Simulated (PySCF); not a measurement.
# CH4N (methyl amino radical) at 6 levels

Wanted: a comparison of 6 runs (U-wB97X-V/STO-3G, UPBE/STO-3G, UPBE0/STO-3G, USVWN5/STO-3G, NEVPT2(3,3)/STO-3G, FCI/STO-3G) of CH4N (methyl amino radical). The job is set up through a Python script.

The results are computed with PySCF 2.14.0.

4 further runs of the same task are left out: 4 set aside as unsound or not needed.

## (1) The system as given

The species is CH4N (6 atoms), meant as a doublet with charge 0. SMILES: `C[NH]`. The C1–H5 distance was set to 1.321 Å, away from the relaxed value.

Bond lengths: C1–N2 1.430 Å, C1–H3 1.101 Å, C1–H4 1.091 Å, N2–H6 1.025 Å. Angles: C1–N2–H6 106.9°, N2–C1–H3 111.4°, N2–C1–H4 110.8°, H3–C1–H4 108.5°. A long bond or contact: C1–H5 1.321 Å.

## (2) The energy at U-wB97X-V/STO-3G (run 1)

Contents of calc.py:

```python
from pyscf import gto, dft

system = gto.Mole()
system.atom = [
    ('C', (-0.277478, -0.208547, -0.216322)),
    ('N', (-0.493578, 0.487853, 1.013378)),
    ('H', (-0.476678, 0.438253, -1.085022)),
    ('H', (-0.922278, -1.086547, -0.282722)),
    ('H', (0.978900, -0.597100, -0.342200)),
    ('H', (0.144222, 1.289853, 1.017678)),
]
system.basis = 'sto-3g'
system.verbose = 3
system.max_memory = 1860
system.spin = 1
system.build()

mf = dft.UKS(system)
mf.xc = 'wb97x-v'
mf.nlcgrids.level = 1
mf.conv_tol = 1e-10
mf.grids.level = 5
mf.kernel()
if not mf.converged:
    mf = mf.newton().run(mf.mo_coeff, mf.mo_occ)

etot = mf.e_tot
print('E(%s) = %.9f' % ('WB97X-V', etot))
```

The run is started by

```bash
$ OMP_NUM_THREADS=1 python calc.py
```

The program printed:

```text
converged SCF energy = -93.9374707560529  <S^2> = 0.75337719  2S+1 = 2.0033743
E(WB97X-V) = -93.937470756
```

Wall time 44 s (1 thread of Intel Xeon Platinum 8259CL at 2.50GHz (Skylake/Cascade Lake), shared host); peak memory 0.19 GiB.

## (3) The energy at UPBE/STO-3G (run 2)

Contents of job.py:

```python
from pyscf import gto, dft

molecule = gto.M(
    atom='''
C     -0.277478    -0.208547    -0.216322
N     -0.493578     0.487853     1.013378
H     -0.476678     0.438253    -1.085022
H     -0.922278    -1.086547    -0.282722
H      0.978900    -0.597100    -0.342200
H      0.144222     1.289853     1.017678
''',
    basis='sto-3g',
    max_memory=1860,
    verbose=4,
    spin=1,
)

myscf = dft.UKS(molecule, xc='pbe')
myscf.conv_tol = 1e-10
myscf.grids.level = 5
myscf.kernel()
if not myscf.converged:
    myscf = myscf.newton().run(myscf.mo_coeff, myscf.mo_occ)

etot = myscf.e_tot
print('E = %.10f Eh' % etot)
```

The run is started by

```bash
$ OMP_NUM_THREADS=1 python job.py
```

The program printed:

```text
PySCF version 2.14.0

[... 99 lines left out ...]
converged SCF energy = -93.8303794095566  <S^2> = 0.75250563  2S+1 = 2.0025041
E = -93.8303794096 Eh
```

It took 7.5 s on 1 thread of Intel Xeon Platinum 8259CL at 2.50GHz (Skylake/Cascade Lake), shared host; peak memory 0.19 GiB.

Runs 3 to 4 aren't shown in full; the table further down has their settings and results.

## (4) A single-point energy at NEVPT2(3,3)/STO-3G (run 5)

Contents of input.py:

```python
import numpy
from pyscf import gto, scf, mp, mcscf, mrpt

molecule = gto.Mole()
molecule.atom = [
    ('C', (-0.277478, -0.208547, -0.216322)),
    ('N', (-0.493578, 0.487853, 1.013378)),
    ('H', (-0.476678, 0.438253, -1.085022)),
    ('H', (-0.922278, -1.086547, -0.282722)),
    ('H', (0.978900, -0.597100, -0.342200)),
    ('H', (0.144222, 1.289853, 1.017678)),
]
molecule.basis = 'sto-3g'
molecule.max_memory = 1860
molecule.spin = 1
molecule.verbose = 3
molecule.build()

mf = molecule.ROHF()
mf.conv_tol = 1e-10
mf.kernel()
if not mf.converged:
    mf = mf.newton().run(mf.mo_coeff, mf.mo_occ)

pt = mp.MP2(scf.addons.convert_to_uhf(mf)).run()
noons, natorbs = mcscf.addons.make_natural_orbitals(pt)
print('natural occupations', numpy.round(noons[:40], 4))
cas = mcscf.CASSCF(mf, 3, 3)
cas.fix_spin_(ss=0.75)
cas.natorb = True
cas.kernel(natorbs)
e_pt2 = mrpt.NEVPT(cas).kernel()
e_final = cas.e_tot + e_pt2
print('Final energy', e_final)
```

The run is started by

```bash
$ OMP_NUM_THREADS=1 python input.py
```

The program printed:

```text
converged SCF energy = -93.3872709422935
E(UMP2) = -93.4759122791712  E_corr = -0.0886413368777249
E(SCS-UMP2) = -93.4867094427003  E_corr = -0.099438500406809
natural occupations [2.     2.     1.9973 1.9911 1.989  1.9873 1.9851 1.9799 1.0004 0.0199
 0.0148 0.0124 0.012  0.0109]
CASSCF energy = -93.4136049996582
CASCI E = -93.4136049996582  E(CI) = -2.63930663558837  S^2 = 0.7500000
Sr    (-1)',   E = -0.00007543259439
Si    (+1)',   E = -0.00021096403048
Sijrs (0)  ,   E = -0.05520244297688
Sijr  (+1) ,   E = -0.00274077382506
Srsi  (-1) ,   E = -0.00211890055625
Srs   (-2) ,   E = -0.00027211270031
Sij   (+2) ,   E = -0.00049954192245
Sir   (0)' ,   E = -0.01269597244411
Nevpt2 Energy = -0.073816141049912
Final energy -93.48742114070815
```

Wall time 1.1 s (1 thread of Intel Xeon Platinum 8259CL at 2.50GHz (Skylake/Cascade Lake), shared host); peak memory 0.12 GiB.

## (5) A single-point energy at FCI/STO-3G (run 6)

Contents of geometry.xyz:

```xyz
6

C     -0.277478    -0.208547    -0.216322
N     -0.493578     0.487853     1.013378
H     -0.476678     0.438253    -1.085022
H     -0.922278    -1.086547    -0.282722
H      0.978900    -0.597100    -0.342200
H      0.144222     1.289853     1.017678
```

Contents of job.py:

```python
from pyscf import gto, scf, mcscf

system = gto.M(
    atom='geometry.xyz',
    spin=1,
    basis='sto-3g',
    max_memory=1860,
    verbose=4,
)

calc0 = scf.ROHF(system)
calc0.conv_tol = 1e-10
calc0.kernel()
if not calc0.converged:
    calc0 = calc0.newton().run(calc0.mo_coeff, calc0.mo_occ)

cas = mcscf.CASCI(calc0, calc0.mo_coeff.shape[-1] - 2, (system.nelec[0] - 2, system.nelec[1] - 2))  # full CI above the frozen core
cas.fix_spin_(ss=0.75)
cas.kernel()
energy = cas.e_tot
print('Final energy', energy)
```

The run is started by

```bash
$ OMP_NUM_THREADS=1 python job.py
```

The program printed:

```text
PySCF version 2.14.0

[... 62 lines left out ...]
converged SCF energy = -93.3872709422935
[... 1 line left out ...]
******** <class 'pyscf.mcscf.casci.CASCI'> ********
CAS (7e+6e, 12o), ncore = 2, nvir = 0
natorb = False
canonicalization = True
sorting_mo_energy = False
******** <class 'pyscf.fci.addons.SpinPenaltyFCISolver'> ********
max. cycles = 200
conv_tol = 1e-08
davidson only = True
linear dependence = 1e-12
level shift = 0.001
max iter space = 12
nroots = 1
pspace_size = 400
spin = None
Density matrix diagonal elements [1.9867675  1.98041469 1.97534389 1.9699187  1.95865342 1.9773056
 1.00174218 0.04780542 0.02764279 0.02613095 0.0233973  0.02487757]
CASCI converged
CASCI E = -93.5145212839293  E(CI) = -38.9661786898425  S^2 = 0.7500000
Final energy -93.51452128392934
```

Wall time 13 s (1 thread of Intel Xeon Platinum 8259CL at 2.50GHz (Skylake/Cascade Lake), shared host); peak memory 0.28 GiB.

## (6) Overview of the runs

```csv
run,level,nlc grid,integration grid,energy (Eh),dipole moment (D) of the reference,HOMO energy (eV),LUMO energy (eV),wall time
1,U-wB97X-V/STO-3G,1,5,-93.937471,1.74,-7.39,3.60,44 s
2,UPBE/STO-3G,–,5,-93.830379,1.74,-3.02,-0.54,7.5 s
3,UPBE0/STO-3G,–,5,-93.855633,1.76,-4.83,1.25,7.5 s
4,USVWN5/STO-3G,–,5,-93.091751,1.87,-2.63,-0.81,5.7 s
5,"NEVPT2(3,3)/STO-3G",–,–,-93.487421,1.72,–,–,1.1 s
6,FCI/STO-3G,–,–,-93.514521,1.72,–,–,13 s
```

## (7) What came out

```
                                          quantity         value
                               run 6: total energy  -93.51452 Eh
       run 6: dipole moment (Hartree–Fock density)        1.72 D
run 6: correlation energy (2 core orbitals frozen)    -127.3 mEh
```

Over runs 1, 2, 3, 4 the dipole moment (its size) runs from 1.74 D (UPBE/STO-3G) to 1.87 D (USVWN5/STO-3G). Totals of different functionals can't be ranked against each other. In runs 1, 2, 3, 4, 5, 6 the basis is minimal, so the values are rough. All runs together took 79 s, the longest 44 s.
